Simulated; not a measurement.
Input file:

```yaml
crystal:
  periodic: [false, false, false]
  atoms:
    - {symbol: Ti, position_ang: [0.000000, 0.000000, 0.000000]}
    - {symbol: Cl, position_ang: [0.000000, 0.000000, 2.208423]}
basis:
  gaussian: {orbitals: def2-SVP}
total_charge: 1
magnetization: {spin_polarized: true, initial_magnetization: 0}
hamiltonian: {xc: {name: B3LYP}}
```

```sh
$ dft run in.yaml --threads 1 --pin off --events-out ev --progress --plain --max-ram 2393MiB
```

Log:

```
508 factors; integrals over basis functions are off by at most 1.2e-3 eV
mean field evaluation 1: about -35616.7668 eV, gradient 3.1e1 eV
mean field evaluation 2: about -35430.0921 eV, gradient 1.8e2 eV
mean field evaluation 4: about -35622.0508 eV, gradient 2.7e0 eV
mean field evaluation 8: about -35622.1230 eV, gradient 3.1e-2 eV
mean field evaluation 16: about -35622.1230 eV, gradient 2.4e-5 eV
mean field evaluation 32: about -35623.8723 eV, gradient 4.2e-2 eV
mean field evaluation 64: about -35623.8767 eV, gradient 3.7e-3 eV
mean field evaluation 96: about -35623.7687 eV, gradient 3.1e-4 eV
mean field evaluation 128: about -35623.8007 eV, gradient 8.2e-2 eV
mean field evaluation 160: about -35623.8717 eV, gradient 7.1e-2 eV
mean field evaluation 192: about -35623.8731 eV, gradient 9.3e-3 eV
mean field evaluation 224: about -35623.8752 eV, gradient 2.8e-3 eV
mean field evaluation 256: about -35623.8761 eV, gradient 1.3e-2 eV
mean field evaluation 288: about -35623.7072 eV, gradient 4.4e-1 eV
mean field evaluation 320: about -35623.8734 eV, gradient 5.2e-2 eV
mean field -35623.87673326 eV, -1309.1533232165 hartree, gradient 9.1e-6 eV, S^2 0.999302; 22 other end points of the search recorded, 0 dependent functions left out
reference -35623.87704282 eV, -1309.1533345926 hartree; 19, 19 occupied and 30, 30 virtual orbitals, 508 factors
Total energy: -35623.87704282 eV, -1309.1533345926 hartree
```

Ran on 1 thread of Arm Neoverse V2, shared host: 81 s wall, 0.14 GiB peak host memory.
